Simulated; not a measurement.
A run for the program: R-SVWN5/def2-TZVPPD on H2S (SMILES S). Files ending in .json are basis or fitting sets from the Basis Set Exchange.

Input:
```yaml
crystal:
  periodic: [false, false, false]
  atoms:
    - {symbol: S, position_ang: [0.19928118, 0.05998854, 3.47284555]}
    - {symbol: H, position_ang: [-0.32056861, 1.29037933, 3.33843434]}
    - {symbol: H, position_ang: [-1.00446254, -0.52493055, 3.36797086]}
basis:
  gaussian:
    orbitals: def2-TZVPPD.json
hamiltonian:
  xc: {name: SVWN5}
scf: {lower_state_search: off}
```

Program output:

```
WARN dft: RAYON_NUM_THREADS=1 ignored (pool sized by the plan → 1); use --threads N
Functional definition: SVWN5
these checks for a lower state are left out or cut short: stability, starts, cluster_reference, orbital_swaps, neighbouring_geometries, increment
integrals: 0.01 GiB planned
436 factors; their error is unknown
mean field: 0.15 GiB planned
mean field evaluation 1: about -10829.6075 eV, gradient 1.8e1 eV
mean field evaluation 2: about -10829.4116 eV, gradient 2.2e1 eV
mean field evaluation 4: about -10830.5041 eV, gradient 1.1e0 eV
mean field evaluation 8: about -10830.4962 eV, gradient 1.7e-3 eV
mean field -10830.49619025 eV, -398.0133938175 hartree, gradient 1.2e-6 eV, S^2 0.000000; 0 other end points of the search recorded, 0 dependent functions left out
reference -10830.49623643 eV, -398.0133955148 hartree; 9, 9 occupied and 76, 76 virtual orbitals, 436 factors
Total energy: -10830.49623643 eV, -398.0133955148 hartree
Checks for a lower state left out: stability, starts, cluster_reference, orbital_swaps, neighbouring_geometries, increment
```

Self-consistency was reached.

Cost: very roughly 0.4 core-seconds.
